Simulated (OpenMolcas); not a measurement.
**A workflow on C4H10O (2-methoxypropane)**

Wanted: the energy (singlet C4H10O, HF/ANO-L-MB), then a single-point energy (singlet C4H10O, CASSCF(10,10)/ANO-L-VDZP), then a single-point energy (singlet C4H10O, CASPT2(10,10)/ANO-L-VDZP), then the energy (doublet C4H10O+, CASPT2(9,10)/ANO-L-VDZP) of C4H10O. 

The results are computed with OpenMolcas 26.06.

**1. The structure to begin with**

C4H10O has 15 atoms, charge 0, and is taken as a singlet. SMILES: `COC(C)C`. Geometry: relaxed at GFN2-xTB. This is one conformer, not always the lowest.

Bond lengths: C1–O2 1.401 Å, O2–C3 1.419 Å, C3–C4 1.531 Å, C3–C5 1.526 Å, C1–H6 1.096 Å, C1–H7 1.098 Å, C1–H8 1.089 Å, C3–H9 1.104 Å, C4–H10 1.086 Å, C4–H11 1.087 Å, C4–H12 1.087 Å, C5–H13 1.086 Å, C5–H14 1.087 Å, C5–H15 1.087 Å. Some angles: C1–O2–C3 115.1°, O2–C3–C4 112.3°, O2–C3–C5 106.5°, C4–C3–C5 110.8°, O2–C1–H6 112.3°, O2–C1–H7 111.3°, O2–C1–H8 106.3°, O2–C3–H9 108.8°, C4–C3–H9 108.9°, C5–C3–H9 109.3°.

**2. The energy at HF/ANO-L-MB (run 1)**

step1.input

```
* C4H10O Hartree-Fock

&gateway
 coord
 15
 angstrom
 C       -1.590020      -0.289540       1.269180
 O       -1.084790      -0.318750      -0.037670
 C        0.161810       0.334190      -0.216720
 C        1.328900      -0.473590       0.356940
 C        0.332020       0.541320      -1.718520
 H       -0.991440      -0.893920       1.961030
 H       -1.641110       0.738080       1.653520
 H       -2.595980      -0.704130       1.217070
 H        0.124400       1.316830       0.286160
 H        2.267140       0.024700       0.129280
 H        1.337810      -1.467350      -0.084560
 H        1.246080      -0.571860       1.436790
 H        1.248840       1.087230      -1.922920
 H        0.368820      -0.423290      -2.217220
 H       -0.512500       1.100090      -2.112360
 basis=ANO-L-MB
 group=NoSym

&seward

&scf
 prorbitals=0
```

On the command line:

```sh
$ export MOLCAS_MEM=1860
$ pymolcas step1.input > step1.log
```

The log of the run:

```text
--- Start Module: gateway ---
[...]
--- Stop Module: gateway /rc=_RC_ALL_IS_WELL_ ---
--- Start Module: seward ---
[...]
      Basis functions           35
--- Stop Module: seward /rc=_RC_ALL_IS_WELL_ ---
[...]
--- Start Module: scf ---
[...]
       Convergence after   9 Iterations
[...]
::    Total SCF energy                               -231.7076668517
[...]
      Total spin, S                                     0.0000000000
[...]
      Total electronic charge=   42.000000
      Total            charge=   -0.000000
[...]
      Dipole Moment (debye):
      Origin of the operator (angstrom)=   -0.1850   -0.0478   -0.0535
                   X=  7.2107E-01               Y=  6.6028E-01               Z=  9.5121E-01           Total=  1.3641E+00
      Quadrupole Moment (debye*angstrom):
[...]
--- Stop Module: scf /rc=_RC_ALL_IS_WELL_ ---
[...]
```

Run time: 4.5 s. Hardware: 1 thread of Arm Neoverse V1, shared host; peak memory 0.37 GiB.

**3. The energy at CASSCF(10,10)/ANO-L-VDZP (RICD fitting) (run 2)**

step2.input

```
&GATEWAY
Coord
15
angstrom
C       -1.590020      -0.289540       1.269180
O       -1.084790      -0.318750      -0.037670
C        0.161810       0.334190      -0.216720
C        1.328900      -0.473590       0.356940
C        0.332020       0.541320      -1.718520
H       -0.991440      -0.893920       1.961030
H       -1.641110       0.738080       1.653520
H       -2.595980      -0.704130       1.217070
H        0.124400       1.316830       0.286160
H        2.267140       0.024700       0.129280
H        1.337810      -1.467350      -0.084560
H        1.246080      -0.571860       1.436790
H        1.248840       1.087230      -1.922920
H        0.368820      -0.423290      -2.217220
H       -0.512500       1.100090      -2.112360
Basis
ANO-L-MB
Group
NoSym
&SEWARD
&RASSCF
FileOrb
$CurrDir/step1.ScfOrb
Spin
1
Nactel
10 0 0
Inactive
16
Ras2
10
OrbListing
Nothing
>>> COPY $Project.RunFile RUNFIL1
>>> COPY $Project.RasOrb INPORB
&GATEWAY
Coord
15
angstrom
C       -1.590020      -0.289540       1.269180
O       -1.084790      -0.318750      -0.037670
C        0.161810       0.334190      -0.216720
C        1.328900      -0.473590       0.356940
C        0.332020       0.541320      -1.718520
H       -0.991440      -0.893920       1.961030
H       -1.641110       0.738080       1.653520
H       -2.595980      -0.704130       1.217070
H        0.124400       1.316830       0.286160
H        2.267140       0.024700       0.129280
H        1.337810      -1.467350      -0.084560
H        1.246080      -0.571860       1.436790
H        1.248840       1.087230      -1.922920
H        0.368820      -0.423290      -2.217220
H       -0.512500       1.100090      -2.112360
Basis
ANO-L-VDZP
Group
NoSym
RICD
&SEWARD
>>> COPY $Project.RunFile RUNFIL2
&EXPBAS
&RASSCF
FileOrb
$Project.ExpOrb
Spin
1
Nactel
10 0 0
Inactive
16
Ras2
10
OrbListing
Nothing
```

On the command line:

```sh
$ export MOLCAS_MEM=1860
$ pymolcas step2.input > step2.log
```

The log of the run:

```text
[...]
      Basis functions           35
[...]
      Number of active orbitals                 10
[...]
      Spin quantum number                      0.0
[...]
      Active orbitals                           10
[...]
      Number of CSFs                         19404
[...]
      Number of root(s) required                 1
[...]
      Convergence after 18 iterations
[...]
      printout of CI-coefficients larger than  0.05 for root  1
      energy=    -231.792683
      conf/sym  1111111111     Coeff  Weight
             1  2222200000  -0.97617 0.95291
           161  u22d200002  -0.05012 0.00251
           237  0222220000   0.05519 0.00305
           251  0222200002   0.05467 0.00299
      Natural orbitals and occupation numbers for root  1
      sym 1:   1.969972   1.979785   1.984093   1.976713   1.993297   0.028906   0.018776   0.019989   0.003193   0.025276
      ************************************************************************************************************************
      *                                                    Final results                                                     *
[...]
::    RASSCF root number  1 Total energy:   -231.79268302
[...]
      Basis functions          120
[...]
      Convergence after 20 iterations
[...]
      Natural orbitals and occupation numbers for root  1
      sym 1:   1.972364   1.981340   1.983445   1.975017   1.978612   0.028447   0.018401   0.021564   0.015992   0.024817
      ************************************************************************************************************************
      *                                                    Final results                                                     *
[...]
::    RASSCF root number  1 Total energy:   -232.34615868
[...]
      Total electronic charge=   42.000000
      Total            charge=   -0.000000
[...]
```

It took 29 s on 1 thread of Arm Neoverse V1, shared host; peak memory 0.37 GiB.

Run 3 isn't shown in full; the table further down has it.

**4. The doublet cation: a single-point energy at CASPT2(9,10)/ANO-L-VDZP (RICD fitting, ipea shift 0.25 Eh, pt2 variant SS) (run 4)**

step4.input

```
* C4H10O CASPT2
>>> EXPORT MOLCAS_PRINT=2

&gateway
  coord
  15
  angstrom
  C       -1.590020      -0.289540       1.269180
  O       -1.084790      -0.318750      -0.037670
  C        0.161810       0.334190      -0.216720
  C        1.328900      -0.473590       0.356940
  C        0.332020       0.541320      -1.718520
  H       -0.991440      -0.893920       1.961030
  H       -1.641110       0.738080       1.653520
  H       -2.595980      -0.704130       1.217070
  H        0.124400       1.316830       0.286160
  H        2.267140       0.024700       0.129280
  H        1.337810      -1.467350      -0.084560
  H        1.246080      -0.571860       1.436790
  H        1.248840       1.087230      -1.922920
  H        0.368820      -0.423290      -2.217220
  H       -0.512500       1.100090      -2.112360
  basis
  ANO-L-VDZP
  group
  NoSym
  ricd

&seward

&rasscf
  fileorb
  $CurrDir/step2.RasOrb
  spin
  2
  nactel
  9 0 0
  inactive
  16
  ras2
  10
  orblisting
  Nothing

&caspt2
  imaginary
  0.2
```

On the command line:

```sh
$ export MOLCAS_MEM=1860
$ pymolcas step4.input > step4.log
```

The log of the run:

```text
--- Start Module: gateway ---
[...]
--- Stop Module: gateway /rc=_RC_ALL_IS_WELL_ ---
[...]
      Basis functions          120
[...]
--- Start Module: rasscf ---
[...]
      Number of active orbitals                 10
[...]
      Spin quantum number                      0.5
[...]
      Active orbitals                           10
[...]
      Number of CSFs                         27720
[...]
      Number of root(s) required                 1
[...]
      Convergence after 18 iterations
[...]
      printout of CI-coefficients larger than  0.05 for root  1
      energy=    -232.004567
      conf/sym  1111111111     Coeff  Weight
             1  2222u00000  -0.97366 0.94801
           255  2220u00002  -0.06454 0.00417
           334  2202u02000  -0.06156 0.00379
           456  0222u20000  -0.07007 0.00491
      Natural orbitals and occupation numbers for root  1
      sym 1:   1.970963   1.974534   1.982389   1.976739   1.000461   0.029252   0.017813   0.016866   0.007405   0.023578
      ************************************************************************************************************************
      *                                                    Final results                                                     *
[...]
::    RASSCF root number  1 Total energy:   -232.00456656
[...]
      Total electronic charge=   41.000000
      Total            charge=    1.000000
[...]
      Dipole Moment (debye):
      Origin of the operator (angstrom)=   -0.1850   -0.0478   -0.0535
                   X= -8.1583E-01               Y=  2.8625E-01               Z=  2.2292E+00           Total=  2.3910E+00
      Center of Charge (angstrom)
[...]
      E2 (Variational):          -0.6210496874
      Total energy:            -232.6256162450
[...]
      Reference weight:           0.83369
[...]
::    CASPT2 Root  1     Total energy:   -232.62561624
[...]
```

Run time: 37 s. Hardware: 1 thread of Arm Neoverse V1, shared host; peak memory 0.11 GiB.

**5. All runs side by side**

```
run                                                                        level  integral approximation      active rule  partner  energy (Eh)  dipole moment (D) of the reference  wall time
  1                                                                  HF/ANO-L-MB                    none                –     base  -231.707667                                1.36      4.5 s
  2                                      CASSCF(10,10)/ANO-L-VDZP (RICD fitting)                    RICD  frontier window     base  -232.346159                                1.38       29 s
  3  CASPT2(10,10)/ANO-L-VDZP (RICD fitting, ipea shift 0.25 Eh, pt2 variant SS)                    RICD  frontier window     base  -232.982376                                1.38       28 s
  4   CASPT2(9,10)/ANO-L-VDZP (RICD fitting, ipea shift 0.25 Eh, pt2 variant SS)                    RICD  frontier window   cation  -232.625616                                   –       37 s
```

**6. What came out**

```
                                          quantity          value
                      doublet cation: total energy  -232.62562 Eh
vertical ionisation energy (to the doublet cation)       9.708 eV
```

What this shows: The vertical ionisation energy comes to 9.71 eV (224 kcal/mol). In run 1 the basis is minimal, so the values are rough. All runs together took 99 s, the longest 37 s.
